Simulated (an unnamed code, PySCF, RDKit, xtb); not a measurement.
# Which structure has the formula [BSiNH5]+?, part 2 of 2

Task: start from the formula [BSiNH5]+ (charge +1), draw up candidate structures, narrow them down in stages, and characterise the one that lies lowest at 298.15 K.

xtb, the unnamed code and PySCF; isolated molecules. Earlier steps stand in the parts before.

**12. Free energies and the winner**

Energies in kcal/mol from c349a; G adds the thermal terms to the CCSD(T)/def2-TZVP energy. The columns left of the relaxed level are at the tight-binding geometries.

| label | SMILES | spin | GFN2-xTB | HF/STO-3G | r2SCAN-D4/def2-SVP | PBE0-D3(BJ)/def2-SVP | HF/def2-TZVP | MP2/def2-TZVP | CCSD(T)/def2-TZVP | G | share at equilibrium | T1 |
| --- | --- | --- | --- | --- | --- | --- | --- | --- | --- | --- | --- | --- |
| c349a | B=[NH+][SiH3] | singlet | 0.0 | 0.0 | 0.0 | 0.0 | 0.0 | 0.0 | 0.0 | 0.0 | 92.6 % | 0.014 |
| c640 | B[NH+]=[SiH2] | singlet | -13.5 | -5.6 | 0.1 | -0.2 | 0.9 | -1.2 | -0.6 | 1.5 | 7.4 % | 0.013 |
| c566a | NB[SiH2+] | singlet | -2.8 | 7.0 | 9.7 | 7.3 | 20.7 | 16.6 | 14.8 | 16.7 | < 0.1 % | 0.016 |

Lowest found: c349a, `B=[NH+][SiH3]`, a singlet of point group Cs. Bond lengths: B1–N2 1.306 Å, N2–Si3 1.879 Å, B1–H4 1.186 Å, N2–H5 1.027 Å, Si3–H6 1.479 Å, Si3–H7 1.481 Å, Si3–H8 1.479 Å. Angles: B1–N2–Si3 123.4°, B1–N2–H5 120.9°, Si3–N2–H5 115.7°, N2–B1–H4 177.0°, N2–Si3–H6 103.7°, N2–Si3–H7 102.2°, N2–Si3–H8 103.7°, H6–Si3–H7 114.7°, H6–Si3–H8 115.4°, H7–Si3–H8 114.7°.

```xyz
8

B    -0.5955   -0.4357   -1.7840
N     0.0337   -0.9997   -0.7883
Si    1.5748   -0.2746    0.0058
H    -1.1240    0.1227   -2.6868
H    -0.2981   -1.8854   -0.3888
H     2.6022   -1.3177   -0.2054
H     1.7785    0.9636   -0.7816
H     1.1741   -0.0537    1.4126
```

**13. Density, orbitals and dipole (PBE0/def2-TZVPD)**

input.yaml reads:

```yaml
crystal:
  periodic: [false, false, false]
  atoms:
    - symbol: B
      position_ang: [-0.595452, -0.435741, -1.784050]
    - symbol: N
      position_ang: [0.033704, -0.999685, -0.788256]
    - symbol: Si
      position_ang: [1.574830, -0.274565, 0.005844]
    - symbol: H
      position_ang: [-1.124008, 0.122748, -2.686849]
    - symbol: H
      position_ang: [-0.298114, -1.885424, -0.388819]
    - symbol: H
      position_ang: [2.602237, -1.317734, -0.205391]
    - symbol: H
      position_ang: [1.778501, 0.963648, -0.781650]
    - symbol: H
      position_ang: [1.174076, -0.053704, 1.412616]
basis:
  gaussian:
    orbitals: def2-TZVPD
output:
  forces: true
  orbitals: {seedname: orbitals}
hamiltonian:
  xc: pbe0
total_charge: 1
```

Started as:

```sh
$ dft run input.yaml --threads 1 --pin off --max-ram 2610MiB --events-out events.jsonl --progress --plain --runs-dir runs
```

The program printed, shortened:

```text
Warning: RAYON_NUM_THREADS=1 ignored (pool sized by the plan → 1); use --threads N
Functional definition: PBE0
  name "PBE0"
[...]
895 factors; their error is unknown
[...]
mean field -10112.89638570 eV, -371.6420874072 hartree, gradient 1.7e-5 eV, S^2 0.000000; 0 other end points of the search recorded, 0 dependent functions left out
[...]
reference -10112.89641847 eV, -371.6420886114 hartree; 15, 15 occupied and 147, 147 virtual orbitals, 895 factors
[...]
Atom 3 at    -1.124008     0.122748    -2.686849 Å, force     0.147789    -0.166456     0.260448 eV/Å
Atom 4 at    -0.298114    -1.885424    -0.388819 Å, force     0.117175     0.250359    -0.092701 eV/Å
Atom 5 at     2.602237    -1.317734    -0.205391 Å, force    -0.092521     0.096891     0.017518 eV/Å
Atom 6 at     1.778501     0.963648    -0.781650 Å, force    -0.028428    -0.099624     0.052647 eV/Å
Atom 7 at     1.174076    -0.053704     1.412616 Å, force     0.036304    -0.017637    -0.128953 eV/Å
Dipole moment:    -0.577282    -0.120923    -0.414952 e Å
```

Run time: 2.8 s. Hardware: 1 thread of Intel Xeon 6975P-C (Granite Rapids), shared host.

**14. Frequencies after a tight-binding relaxation (GFN2-xTB)**

start.xyz reads:

```xyz
8
c349a
B     -0.595452    -0.435741    -1.784050
N      0.033704    -0.999685    -0.788256
Si     1.574830    -0.274565     0.005844
H     -1.124008     0.122748    -2.686849
H     -0.298114    -1.885424    -0.388819
H      2.602237    -1.317734    -0.205391
H      1.778501     0.963648    -0.781650
H      1.174076    -0.053704     1.412616
```

Started as:

```sh
$ xtb start.xyz --gfn 2 --ohess tight --chrg 1
```

The program printed, shortened:

```text
[...]
         ::                     SUMMARY                     ::
         :::::::::::::::::::::::::::::::::::::::::::::::::::::
         :: total energy              -8.017820638252 Eh    ::
         :: gradient norm              0.000238257512 Eh/a0 ::
         :: HOMO-LUMO gap              3.827719949175 eV    ::
         ::.................................................::
         :: SCC energy                -8.132094787871 Eh    ::
         :: -> isotropic ES            0.129683369347 Eh    ::
         :: -> anisotropic ES         -0.007786846568 Eh    ::
         :: -> anisotropic XC         -0.000845206323 Eh    ::
         :: -> dispersion             -0.002856766635 Eh    ::
         :: repulsion energy           0.114274149619 Eh    ::
         :: add. restraining           0.000000000000 Eh    ::
         :: total charge               1.000000000000 e     ::
         :::::::::::::::::::::::::::::::::::::::::::::::::::::
[...]
          | TOTAL ENERGY               -8.017820638244 Eh   |
          | TOTAL ENTHALPY             -7.961683096796 Eh   |
          | TOTAL FREE ENERGY          -7.995588819995 Eh   |
          | GRADIENT NORM               0.000238356322 Eh/α |
[...]
```

**15. Electronic excitations (TD-PBE0/def2-SVPD)**

An in-house driver calls PySCF's response routines at TD-PBE0/def2-SVPD; it has no typed input.

The program printed:

```text
coarse grid: 6872 points
cycle   1  E = -371.3841011564  dE =  2.542e-01  |g| = 3.035e-01  |ddm| = 4.015e+00
cycle   2  E = -371.3768275254  dE =  7.274e-03  |g| = 3.838e-01  |ddm| = 7.778e-01
cycle   3  E = -371.4088250661  dE = -3.200e-02  |g| = 7.965e-02  |ddm| = 4.259e-01
cycle   4  E = -371.4104698616  dE = -1.645e-03  |g| = 7.429e-03  |ddm| = 1.405e-01
cycle   5  E = -371.4104862838  dE = -1.642e-05  |g| = 1.908e-03  |ddm| = 1.810e-02
cycle   6  E = -371.4104873337  dE = -1.050e-06  |g| = 3.209e-04  |ddm| = 4.400e-03
final grid: 60992 points
cycle   7  E = -371.4547272723  dE = -1.222e-05  |g| = 2.981e-03  |ddm| = 2.561e-02
cycle   8  E = -371.4547249297  dE =  2.343e-06  |g| = 4.471e-03  |ddm| = 9.048e-03
cycle   9  E = -371.4547293148  dE = -4.385e-06  |g| = 4.072e-04  |ddm| = 4.193e-03
cycle  10  E = -371.4547293619  dE = -4.706e-08  |g| = 7.228e-05  |ddm| = 9.849e-04
cycle  11  E = -371.4547293635  dE = -1.643e-09  |g| = 1.438e-05  |ddm| = 1.501e-04
cycle  12  E = -371.4547293636  dE = -6.435e-11  |g| = 2.043e-06  |ddm| = 3.717e-05
converged SCF energy = -371.4547293636

Static polarisability (au): isotropic 42.188, principal 35.952 38.152 52.462

Singlet excitations
state   eV       nm        f      main configurations
  1   5.4168    228.9   0.00365   H->L 0.90, H-2->L 0.10
  2   6.2621    198.0   0.02208   H-1->L 0.99
  3   7.0388    176.1   0.00179   H-2->L 0.90, H->L 0.10
  4   7.3126    169.5   0.06328   H->L+1 0.88, H-3->L 0.11
  5   7.6570    161.9   0.00010   H-1->L+1 1.00
  6   7.9354    156.2   0.00063   H->L+2 0.98
  7   8.2124    151.0   0.05478   H-3->L 0.67, H-2->L+1 0.15
  8   8.4939    146.0   0.02187   H-1->L+2 0.89

Triplet excitations (Tamm-Dancoff, eV): 5.1236 5.9396 6.1084
```

The roots found:

```
excited state  energy (eV)  strength
            1        5.417    0.0037
            2        6.262    0.0221
            3        7.039    0.0018
            4        7.313    0.0633
            5        7.657    0.0001
            6        7.935    0.0006
            7        8.212    0.0548
            8        8.494    0.0219
```

**16. NMR shieldings (GIAO PBE0/pcSseg-1)**

An in-house driver calls PySCF's response routines at GIAO PBE0/pcSseg-1; it has no typed input.

The program printed:

```text
coarse grid: 6872 points
cycle   1  E = -371.5393577271  dE =  2.696e-01  |g| = 3.110e-01  |ddm| = 2.331e+00
cycle   2  E = -371.5302245705  dE =  9.133e-03  |g| = 4.014e-01  |ddm| = 4.749e-01
cycle   3  E = -371.5635786135  dE = -3.335e-02  |g| = 7.909e-02  |ddm| = 2.389e-01
cycle   4  E = -371.5650759502  dE = -1.497e-03  |g| = 9.850e-03  |ddm| = 6.635e-02
cycle   5  E = -371.5650919230  dE = -1.597e-05  |g| = 1.675e-03  |ddm| = 9.247e-03
cycle   6  E = -371.5650926095  dE = -6.865e-07  |g| = 3.670e-04  |ddm| = 1.891e-03
final grid: 60992 points
cycle   7  E = -371.5791328965  dE = -1.491e-05  |g| = 3.091e-03  |ddm| = 1.165e-02
cycle   8  E = -371.5791313923  dE =  1.504e-06  |g| = 4.187e-03  |ddm| = 4.129e-03
cycle   9  E = -371.5791349930  dE = -3.601e-06  |g| = 5.985e-04  |ddm| = 2.293e-03
cycle  10  E = -371.5791350845  dE = -9.157e-08  |g| = 9.984e-05  |ddm| = 5.072e-04
cycle  11  E = -371.5791350873  dE = -2.771e-09  |g| = 2.000e-05  |ddm| = 9.601e-05
cycle  12  E = -371.5791350874  dE = -9.118e-11  |g| = 3.545e-06  |ddm| = 2.391e-05
converged SCF energy = -371.5791350874

GIAO shielding tensors (ppm)
atom      isotropic    diamagn.    paramagn.     s11        s22        s33       span
  0 B       52.777     202.298    -149.521    -18.331      3.625    173.037    191.368
  1 N      165.014     329.341    -164.327     21.950    179.221    293.872    271.922
  2 Si     388.558     877.683    -489.124    329.495    413.472    422.708     93.213
  3 H       26.064      25.859       0.205     23.399     24.049     30.744      7.345
  4 H       25.294      28.719      -3.425     20.533     22.503     32.846     12.313
  5 H       25.887      26.144      -0.257     22.368     24.275     31.019      8.651
  6 H       25.933      28.073      -2.141     22.984     24.878     29.936      6.952
  7 H       25.888      27.724      -1.837     22.369     24.275     31.019      8.651
```

Isotropic shieldings, averaged over atoms that the bond graph makes equivalent (absolute, not shifts):

```csv
atoms,shielding (ppm)
B1,52.8
N2,165.0
Si3,388.6
H4,26.06
H5,25.29
"H6, H7, H8",25.90
```

**17. One electron fewer at the same geometry (PBE0/def2-TZVPD)**

input.yaml reads:

```yaml
crystal:
  periodic: [false, false, false]
  atoms:
    - {symbol: B, position_ang: [-0.595452, -0.435741, -1.784050]}
    - {symbol: "N", position_ang: [0.033704, -0.999685, -0.788256]}
    - {symbol: Si, position_ang: [1.574830, -0.274565, 0.005844]}
    - {symbol: H, position_ang: [-1.124008, 0.122748, -2.686849]}
    - {symbol: H, position_ang: [-0.298114, -1.885424, -0.388819]}
    - {symbol: H, position_ang: [2.602237, -1.317734, -0.205391]}
    - {symbol: H, position_ang: [1.778501, 0.963648, -0.781650]}
    - {symbol: H, position_ang: [1.174076, -0.053704, 1.412616]}
basis:
  gaussian:
    orbitals: def2-TZVPD
total_charge: 2
magnetization:
  spin_polarized: true
  initial_magnetization: 1
hamiltonian:
  xc: pbe0
```

Started as:

```sh
$ dft run input.yaml --threads 1 --pin off --max-ram 2610MiB --events-out events.jsonl --progress --plain --runs-dir runs
```

The program printed, shortened:

```text
Warning: RAYON_NUM_THREADS=1 ignored (pool sized by the plan → 1); use --threads N
[... 2 set-up lines as earlier in the session ...]
[...]
895 factors; their error is unknown
[...]
mean field -10095.84617669 eV, -371.0155037831 hartree, gradient 7.9e-6 eV, S^2 0.761402; 2 other end points of the search recorded, 0 dependent functions left out
reference -10095.84620707 eV, -371.0155048996 hartree; 15, 14 occupied and 147, 148 virtual orbitals, 895 factors
Total energy: -10095.84620707 eV, -371.0155048996 hartree
```

Wall time 6.6 s (1 thread of Intel Xeon 6975P-C (Granite Rapids), shared host).

Difference from the parent: 17.05 eV.

**18. One electron more at the same geometry (PBE0/def2-TZVPD)**

input.yaml, as its differences from that of step 17:

```diff
@@ -14,3 +14,2 @@
     orbitals: def2-TZVPD
-total_charge: 2
 magnetization:
@@ -19,2 +18,4 @@
 hamiltonian:
-  xc: pbe0
+  xc: {name: PBE0}
+scf:
+  lower_state_search: "off"
```

Started as:

```sh
$ dft run input.yaml --threads 1 --pin off --max-ram 2610MiB --events-out events.jsonl --progress --plain --runs-dir runs
```

The program printed, shortened:

```text
Warning: RAYON_NUM_THREADS=1 ignored (pool sized by the plan → 1); use --threads N
[... 2 set-up lines as earlier in the session ...]
[...]
895 factors; their error is unknown
[...]
mean field -10118.55310645 eV, -371.8499680602 hartree, gradient 6.3e-6 eV, S^2 0.756698; 0 other end points of the search recorded, 0 dependent functions left out
reference -10118.55315683 eV, -371.8499699118 hartree; 16, 15 occupied and 146, 147 virtual orbitals, 895 factors
Total energy: -10118.55315683 eV, -371.8499699118 hartree
Checks for a lower state left out: stability, starts, cluster_reference, orbital_swaps, neighbouring_geometries, increment
```

It took 3.3 s on 1 thread of Intel Xeon 6975P-C (Granite Rapids), shared host.

Parent less the species with the added electron: 5.66 eV.

**19. The triplet at the same geometry (PBE0/def2-TZVPD)**

input.yaml, as its differences from that of step 18:

```diff
@@ -16,6 +16,5 @@
   spin_polarized: true
-  initial_magnetization: 1
+  initial_magnetization: 2
+total_charge: 1
 hamiltonian:
-  xc: {name: PBE0}
-scf:
-  lower_state_search: "off"
+  xc: pbe0
```

Started as:

```sh
$ dft run input.yaml --threads 1 --pin off --max-ram 2610MiB --events-out events.jsonl --progress --plain --runs-dir runs
```

The program printed, shortened:

```text
Warning: RAYON_NUM_THREADS=1 ignored (pool sized by the plan → 1); use --threads N
[... 2 set-up lines as earlier in the session ...]
[...]
895 factors; their error is unknown
[...]
mean field -10107.69217679 eV, -371.4508362573 hartree, gradient 2.0e-5 eV, S^2 2.012117; 2 other end points of the search recorded, 0 dependent functions left out
reference -10107.69221467 eV, -371.4508376491 hartree; 16, 14 occupied and 146, 148 virtual orbitals, 895 factors
Total energy: -10107.69221467 eV, -371.4508376491 hartree
```

Wall time 4.8 s (1 thread of Intel Xeon 6975P-C (Granite Rapids), shared host).

It lies 5.20 eV above the singlet.

**20. Stability of the closed-shell solution (PBE0/def2-SVP)**

calc.py reads:

```python
from pyscf import gto, dft

mol = gto.M(
    atom=[
    ('B', (-0.595452, -0.435741, -1.784050)),
    ('N', (0.033704, -0.999685, -0.788256)),
    ('Si', (1.574830, -0.274565, 0.005844)),
    ('H', (-1.124008, 0.122748, -2.686849)),
    ('H', (-0.298114, -1.885424, -0.388819)),
    ('H', (2.602237, -1.317734, -0.205391)),
    ('H', (1.778501, 0.963648, -0.781650)),
    ('H', (1.174076, -0.053704, 1.412616)),
],
    max_memory=1860,
    spin=0,
    verbose=3,
    charge=1,
    basis='def2-svp',
)

mf = dft.RKS(mol)
mf.xc = 'pbe0'
mf = mf.density_fit(auxbasis='def2-universal-jkfit')
mf.grids.level = 3
mf.max_cycle = 100
mf.kernel()
if not mf.converged:
    mf = mf.newton().run(mf.mo_coeff, mf.mo_occ)

e_final = mf.e_tot
print('E = %.10f Eh' % e_final)
mo_i, mo_e, stable_i, stable_e = mf.stability(internal=True, external=True, return_status=True)
print('stable: internal', stable_i, 'external', stable_e)
```

Started as:

```sh
$ OMP_NUM_THREADS=1 python calc.py
```

The program printed:

```text
converged SCF energy = -371.447601949547
E = -371.4476019495 Eh
<class 'pyscf.df.df_jk.DFRKS'> wavefunction is stable in the internal stability analysis
<class 'pyscf.df.df_jk.DFRKS'> wavefunction is stable in the real -> complex stability analysis
<class 'pyscf.df.df_jk.DFRKS'> wavefunction is stable in the RHF/RKS -> UHF/UKS stability analysis
stable: internal True external True
```

**21. Outcome**

What follows sums up all 2 parts.

| quantity | value |
| --- | --- |
| lowest structure found | B=[NH+][SiH3], singlet, Cs |
| next finalist | B[NH+]=[SiH2], singlet, 1.5 kcal/mol higher in G |
| share at equilibrium, among the finalists | 92.6 % |
| funnel | 32 starts, 20 minima at GFN2-xTB, 11 screening runs, 1 rescued, 6 relaxed, 3 ranked |
| harmonic wavenumbers, lowest and highest (PBE0-D3(BJ)/def2-SVP) | 145 and 3525 cm⁻¹ |
| rotational constants, same geometry | 1.176, 0.1895, 0.1738 cm⁻¹ |
| HOMO energy (PBE0/def2-TZVPD) | -14.70 eV |
| LUMO energy (PBE0/def2-TZVPD) | -7.71 eV |
| HOMO–LUMO gap (PBE0/def2-TZVPD) | 6.99 eV |
| lowest excitation (TD-PBE0/def2-SVPD) | 5.42 eV (f = 0.004) |
| strongest of the states computed, same level | 7.31 eV (f = 0.063) |
| lowest triplet excitation, same level, Tamm-Dancoff | 5.12 eV |
| vertical ionisation energy | 17.05 eV |
| vertical recombination energy (electron added) | 5.66 eV |
| vertical triplet less singlet | +5.20 eV |

The search ends on `B=[NH+][SiH3]`. Its margin of 1.5 kcal/mol is inside the likely error of CCSD(T)/def2-TZVP with harmonic terms (about 2 kcal/mol), so the order of the first two is not settled. The thermal terms turn the order: in electronic energy alone `B[NH+]=[SiH2]` is lowest. r2SCAN-D4/def2-SVP and HF/def2-TZVP already put its bonding pattern lowest among the structures in one piece; GFN2-xTB, HF/STO-3G, PBE0-D3(BJ)/def2-SVP and MP2/def2-TZVP favour the singlet B[NH+]=[SiH2]. The search is not exhaustive (a finite list of starts, one conformer a finalist), so a lower isomer can't be ruled out. Patterns outside the rules of the enumeration were met only by chance.
